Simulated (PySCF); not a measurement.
# C5H9F: runs on many settings, part 2 of 2

PySCF 2.14.0. Atoms count from 0. Earlier steps stand in the parts before.

### 6 Spin-spin couplings: PBE0/cc-pVDZ

Job settings and geometry (Å):

```
{"job": {"kind": "j", "xc": "PBE0", "basis": "cc-pVDZ"}, "charge": 0, "multiplicity": 1}
C      1.794840     0.452174     0.990038
C      0.942070     1.184082     0.010560
C     -0.022742     0.663862    -0.729742
F     -0.707376     1.504655    -1.557800
C     -0.535845    -0.737930    -0.808119
C     -1.802320    -0.906881     0.034273
H      1.514485    -0.593054     1.074131
H      2.840785     0.513549     0.689525
H      1.706403     0.916155     1.972015
H      1.145245     2.241493    -0.092026
H     -0.767364    -0.955684    -1.853364
H      0.232879    -1.433773    -0.474158
H     -2.558769    -0.191630    -0.279772
H     -2.203702    -1.910497    -0.083610
H     -1.583003    -0.738530     1.086135
```

With the program's defaults for keys left out, this is: PBE0/cc-pVDZ indirect spin-spin coupling, non-relativistic, gas phase.

The program printed:

```text
coarse grid: 12096 points
cycle   1  E = -295.3826286063  dE =  5.935e-01  |g| = 5.334e-01  |ddm| = 6.823e+00
cycle   2  E = -295.3560710482  dE =  2.656e-02  |g| = 6.696e-01  |ddm| = 1.825e+00
cycle   3  E = -295.4412345443  dE = -8.516e-02  |g| = 8.318e-02  |ddm| = 9.555e-01
cycle   4  E = -295.4427682682  dE = -1.534e-03  |g| = 3.004e-02  |ddm| = 1.689e-01
cycle   5  E = -295.4429799450  dE = -2.117e-04  |g| = 8.694e-03  |ddm| = 5.152e-02
cycle   6  E = -295.4429949568  dE = -1.501e-05  |g| = 3.447e-03  |ddm| = 1.679e-02
cycle   7  E = -295.4429976902  dE = -2.733e-06  |g| = 5.242e-04  |ddm| = 5.028e-03
final grid: 115992 points
cycle   8  E = -295.4504628064  dE = -2.762e-05  |g| = 9.056e-03  |ddm| = 6.074e-02
cycle   9  E = -295.4504530508  dE =  9.756e-06  |g| = 1.159e-02  |ddm| = 3.238e-02
cycle  10  E = -295.4504829796  dE = -2.993e-05  |g| = 1.293e-03  |ddm| = 1.743e-02
cycle  11  E = -295.4504832732  dE = -2.936e-07  |g| = 1.582e-04  |ddm| = 1.948e-03
cycle  12  E = -295.4504832774  dE = -4.187e-09  |g| = 5.819e-05  |ddm| = 2.852e-04
cycle  13  E = -295.4504832781  dE = -7.688e-10  |g| = 2.385e-05  |ddm| = 1.223e-04
converged SCF energy = -295.4504832781

Indirect spin-spin couplings (Hz)
  i      j    bonds     total        FC       PSO       DSO        SD
  0 C    1 C    1     59.990    60.692    -0.902     0.200         -
  0 C    2 C    2      2.376     2.485    -0.102    -0.007         -
  0 C    3 F    3      5.708     7.464    -2.315    -0.330     0.890
  0 C    4 C    3      1.083     1.141    -0.067     0.009         -
  0 C    5 C    4     -0.884    -0.877     0.007    -0.014         -
  0 C    6 H    1    129.500   127.941     0.846     0.713         -
  0 C    7 H    1    132.893   131.338     0.906     0.650         -
  0 C    8 H    1    133.561   132.000     0.910     0.652         -
  0 C    9 H    2      0.594     0.747     0.136    -0.289         -
  0 C   11 H    4      0.662     0.600    -0.173     0.235         -
  0 C   13 H    5     -0.186    -0.134     0.127    -0.180         -
  1 C    2 C    1    106.394   114.367    -8.252     0.279         -
  1 C    3 F    2     31.943    38.412   -16.118    -0.156     9.805
  1 C    4 C    2      3.416     3.684    -0.241    -0.027         -
  1 C    5 C    3      4.048     4.037     0.043    -0.033         -
  1 C    6 H    2     -3.061    -2.859    -0.056    -0.147         -
  1 C    7 H    2     -7.792    -7.769     0.102    -0.125         -
  1 C    8 H    2     -7.538    -7.513     0.095    -0.121         -
  1 C    9 H    1    152.651   151.352     0.307     0.992         -
  1 C   10 H    3      3.869     4.027     0.264    -0.423         -
  1 C   11 H    3      0.909     1.157    -0.272     0.024         -
  1 C   12 H    4     -0.302    -0.268     0.159    -0.193         -
  1 C   13 H    4      0.620     0.702     0.240    -0.322         -
  1 C   14 H    4     -0.247    -0.257    -0.051     0.061         -
  2 C    3 F    1   -221.775  -224.384    -0.802     1.005     2.405
  2 C    4 C    1     65.839    67.051    -1.508     0.296         -
  2 C    5 C    2     -5.862    -5.763    -0.149     0.050         -
  2 C    6 H    3      3.579     3.722    -0.306     0.162         -
  2 C    7 H    3      8.414     8.558     0.119    -0.263         -
  2 C    8 H    3      8.492     8.630     0.140    -0.279         -
  2 C    9 H    2     -7.812    -6.127    -1.447    -0.238         -
  2 C   10 H    2     -8.255    -8.187    -0.153     0.086         -
  2 C   11 H    2      1.572     1.690    -0.206     0.087         -
  2 C   12 H    3      2.511     2.481    -0.141     0.171         -
  2 C   13 H    3      7.418     7.524     0.233    -0.339         -
  2 C   14 H    3      1.759     1.683    -0.090     0.166         -
  3 F    4 C    2     21.016    24.296    -3.661    -0.026     0.407
  3 F    5 C    3     -4.679    -4.218     0.061    -0.058    -0.464
  3 F    6 H    4     -3.692    -1.411    -0.961    -1.220    -0.100
  3 F    7 H    4      6.633     6.810     0.872    -1.145     0.096
  3 F    8 H    4      5.814     6.035     0.875    -1.139     0.043
  3 F    9 H    3      5.986     9.997    -3.285     0.114    -0.840
  3 F   10 H    3      7.012     6.908     0.402     0.312    -0.610
  3 F   11 H    3     21.032    22.901     0.039    -1.904    -0.004
  3 F   12 H    4      0.409     0.099    -0.198     0.736    -0.227
  3 F   13 H    4     -1.144    -0.821     0.969    -1.180    -0.111
  3 F   14 H    4      0.257     0.279     1.171    -0.788    -0.405
  4 C    5 C    1     45.065    44.920    -0.049     0.194         -
  4 C    6 H    4      0.210     0.100    -0.208     0.318         -
  4 C    7 H    4     -1.342    -1.268     0.104    -0.177         -
  4 C    8 H    4     -1.256    -1.181     0.122    -0.197         -
  4 C    9 H    3      3.344     3.598     0.218    -0.472         -
  4 C   10 H    1    142.973   141.405     0.604     0.964         -
  4 C   11 H    1    137.220   135.633     0.621     0.966         -
  4 C   12 H    2     -2.895    -2.952     0.173    -0.116         -
  4 C   13 H    2     -1.639    -1.686     0.198    -0.151         -
  4 C   14 H    2     -2.674    -2.728     0.174    -0.121         -
  5 C    7 H    5      1.707     1.772     0.171    -0.237         -
  5 C    8 H    5      1.710     1.735     0.063    -0.088         -
  5 C    9 H    4     -1.894    -1.812     0.211    -0.293         -
  5 C   10 H    2     -3.734    -3.784     0.211    -0.161         -
  5 C   11 H    2     -3.030    -3.055     0.197    -0.173         -
  5 C   12 H    1    130.842   129.398     0.751     0.693         -
  5 C   13 H    1    129.226   127.721     0.861     0.644         -
  5 C   14 H    1    130.516   129.052     0.777     0.687         -
  6 H    7 H    2    -11.631   -11.125     2.091    -2.597         -
  6 H    8 H    2    -11.770   -11.278     2.076    -2.568         -
  6 H    9 H    3      8.612     9.583     1.868    -2.839         -
  6 H   10 H    5     -0.304    -0.084     0.539    -0.759         -
  6 H   11 H    5      0.595    -0.317    -2.234     3.146         -
  6 H   12 H    6     -0.213    -0.010     0.491    -0.694         -
  6 H   14 H    6      0.414     0.031    -0.926     1.308         -
  7 H    8 H    2    -15.069   -14.589     2.158    -2.638         -
  7 H    9 H    3      3.204     3.322     0.575    -0.692         -
  7 H   10 H    5      0.739     1.049     0.677    -0.988         -
  7 H   11 H    5      0.570     0.599     0.051    -0.080         -
  7 H   12 H    6     -0.443    -0.111     0.787    -1.118         -
  7 H   14 H    6     -0.307    -0.096     0.533    -0.744         -
  8 H    9 H    3      3.623     3.696     0.504    -0.577         -
  8 H   10 H    5      1.169     1.613     0.990    -1.434         -
  8 H   12 H    6     -0.226    -0.033     0.431    -0.624         -
  9 H   10 H    4     -1.002    -0.395     1.152    -1.758         -
  9 H   11 H    4     -0.959    -0.291     1.055    -1.724         -
  9 H   12 H    5     -0.175     0.131     0.596    -0.903         -
  9 H   13 H    5     -0.399     0.048     0.986    -1.434         -
 10 H   11 H    2    -12.063   -11.717     1.673    -2.019         -
 10 H   12 H    3      2.067     2.084     0.392    -0.409         -
 10 H   13 H    3      2.470     2.481     0.334    -0.346         -
 10 H   14 H    3      9.347    10.211     1.904    -2.767         -
 11 H   12 H    3      9.923    10.792     1.889    -2.758         -
 11 H   13 H    3      1.906     1.987     0.419    -0.499         -
 11 H   14 H    3      2.600     2.608     0.313    -0.322         -
 12 H   13 H    2    -11.627   -11.096     2.085    -2.615         -
 12 H   14 H    2    -11.468   -10.993     1.991    -2.467         -
 13 H   14 H    2    -11.191   -10.643     2.103    -2.651         -
```

Wall time 9.9 s (1 thread of AMD EPYC 9R14, shared host); peak memory 0.65 GiB.

The basis is not made for couplings: without tight functions at the nuclei these values are rough.

Beyond four bonds or across contacts, the largest of 1 Hz or more: C5–H8 1.7 Hz, C5–H7 1.7 Hz, H8–H10 1.2 Hz.

A choice of the couplings up to four bonds, sorted by the number of bonds, with means over like pairs; isotopes 13C, 19F, 1H:

```csv
pair,bonds,J (Hz),Fermi contact (Hz),dihedral (°)
C2–F3,1,-221.8,-224.4,–
C1–H9,1,152.7,151.4,–
C4–H10,1,140.1,138.5,–
C0–H6,1,132.0,130.4,–
C5–H12,1,130.2,128.7,–
C1–C2,1,106.4,114.4,–
C2–C4,1,65.8,67.1,–
C0–C1,1,60.0,60.7,–
C4–C5,1,45.1,44.9,–
C1–F3,2,31.9,38.4,–
F3–C4,2,21.0,24.3,–
H6–H7,2,-12.8,-12.3,–
H10–H11,2,-12.1,-11.7,–
H12–H13,2,-11.4,-10.9,–
C2–H9,2,-7.8,-6.1,–
C1–H6,2,-6.1,-6.0,–
C2–C5,2,-5.9,-5.8,–
C1–C4,2,3.4,3.7,–
F3–H10,3,14.0,14.9,–
C2–H6,3,6.8,7.0,–
F3–H9,3,6.0,10.0,-1
C0–F3,3,5.7,7.5,179
H6–H9,3,5.1,5.5,–
H10–H12,3,4.7,5.0,–
F3–C5,3,-4.7,-4.2,-80
C1–C5,3,4.0,4.0,99
C2–H12,3,3.9,3.9,–
F3–H6,4,2.9,3.8,–
C5–H9,4,-1.9,-1.8,–
```

Means hide unlike values in this fixed geometry: C1–H6 from -7.8 to -3.1 Hz; F3–H10 from 7.0 to 21.0 Hz; C2–H6 from 3.6 to 8.5 Hz. They hold only if the pairs exchange fast.

The spin-dipole term was solved for some atoms only; pairs without it lack that part.

Shifts (PBE0/pcSseg-1, scaled to CDCl3) and these couplings together give the proton spectrum at 400 MHz below.

¹H NMR δ 5.05 (dqt, J = 6.0, 5.1, 1.0 Hz, 1H), 2.27 (dqd, J = 14.0, 4.7, 1.0 Hz, 2H), 1.73 (dd, J = 5.1, 2.9 Hz, 3H), 1.22 (t, J = 4.7 Hz, 3H). The letters are first-order; like nuclei with unlike couplings give more lines.

### 7 Results

The summary covers parts 1 to 2.

| quantity | value |
| --- | --- |
| ¹³C shifts against TMS (PBE0/pcSseg-1) | 172.5, 106.7, 26.1, 15.5, 14.0 ppm |
| ¹H shifts against TMS (PBE0/pcSseg-1, means over atoms taken as alike) | 5.25, 2.30, 1.72, 1.18 ppm |
| ¹⁹F shifts against CFCl3 (PBE0/pcSseg-1) | -103.0 ppm |
| lowest singlet (PBE0/def2-SVPD) | 6.48 eV (191 nm), f = 0.033 |
| brightest single state of those computed | state 2, 7.04 eV, f = 0.177 |
| lowest triplet | 4.37 eV |
| largest coupling of the table (PBE0/cc-pVDZ) | ¹J(C,F) C2–F3, -221.8 Hz |

What this shows: Single values in the summary come from the first sound run of each kind (PBE0/pcSseg-1; PBE0/def2-SVPD; PBE0/cc-pVDZ), which need not be the best level. The most deshielded hydrogen is H9 (hydrogen on an alkene CH), at 5.25 ppm: attached to an sp2 carbon and in the plane of the double bond. At PBE0/pcSseg-1: Shielding is most anisotropic at C1 (span 167 ppm, paramagnetic term -179 ppm). The lowest singlet, at 6.48 eV, is HOMO→LUMO 0.60, HOMO→LUMO+1 0.38 and is weak; of the 6 states computed, the strongest absorption comes from state 2 at 7.04 eV. The lowest triplet lies 2.11 eV below the lowest singlet (triplets in Tamm-Dancoff, singlets in full TDDFT). At PBE0/def2-SVPD, states above −ε(HOMO) (6.91 eV) lie where TDDFT describes them poorly and they hang on the basis; the brightest is among them. Of the pairs tabulated at PBE0/cc-pVDZ, C2–F3 couples most strongly (-221.8 Hz; Fermi contact -224.4 Hz). Couplings across rotatable bonds belong to this one conformer; where others are populated, the observed values are averages. Couplings from bases without tight functions are rough.
